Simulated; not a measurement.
## Bulk modulus B0 of 1T (CdI2-type) ZrTe2 at several levels of theory

No measured value is used here.

```json
[
 {"level (code)": "LDA", "value (GPa)": "36.3", "cell (Å³/atom)": "27.65"},
 {"level (code)": "PBE", "value (GPa)": "8.84", "cell (Å³/atom)": "32.10"},
 {"level (code)": "PBEsol", "value (GPa)": "(withheld)", "cell (Å³/atom)": "28.53"},
 {"level (code)": "r²SCAN", "value (GPa)": "15.3", "cell (Å³/atom)": "32.50"}
]
```

Question: Some entries are withheld; supply them.

Answer: 
- PBEsol, value (GPa): 29.7

LDA: LDA has no dispersion term either, though it tends to give short spacings of layers, chains or molecules. LDA, PBE, PBEsol, r²SCAN: the relaxation could not lower the start's symmetry, so the cell can be a saddle point above a distorted one. PBE, PBEsol, r²SCAN: the cell comes from a level without a dispersion term, which matters for the spacing of layers, chains or molecules. Each level is taken at its own relaxed cell. Cutoffs differ between the levels. The program's density-functional and Hartree–Fock values are scalar-relativistic unless marked +SOC, with PAW data made under PBE.
